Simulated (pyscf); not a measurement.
`[CH3][CH2][Zn][OH]` → `[CH3][CH3]` + `[O]=[Zn]`, an elimination (singlet surface; C–Zn, H–O broken, C–H formed). Single points on ωB97X-D3(BJ)/def2-SVP structures (PySCF, gas phase). Energies in kcal/mol from the reactant's lowest minimum found.

Small-basis levels: PySCF, no dispersion term, spherical d functions. 

Task: Quick HF/3-21G single points give ΔE‡ = 129.4 kcal/mol and ΔE = +101.0 kcal/mol. What does ωB97M-D3(BJ)/def2-TZVP give, and how far is the quick result from it?

Result: ωB97M-D3(BJ)/def2-TZVP gives ΔE‡ = 103.0 kcal/mol and ΔE = +85.4 kcal/mol. HF/3-21G lies 26.4 kcal/mol over it in the barrier and 15.6 kcal/mol over it in the reaction energy, so on this step it does not hold to within 3.0 kcal/mol. ωB97M-D3(BJ)/def2-TZVP has limits of its own. The same reactants have a lower exit, to •H₂C–CH₃ + [HO–Zn]• (no saddle counted: cutting one bond costs +70.3 kcal/mol at ωB97M-D3(BJ)/def2-TZVP, against +103.0 kcal/mol here). This is the saddle that the search found; another between the same sides may lie lower. 2 of the closed-shell references are unstable towards spin polarisation; treat their single-reference values with care. In the def2 sets elements up to Kr have no core potential.
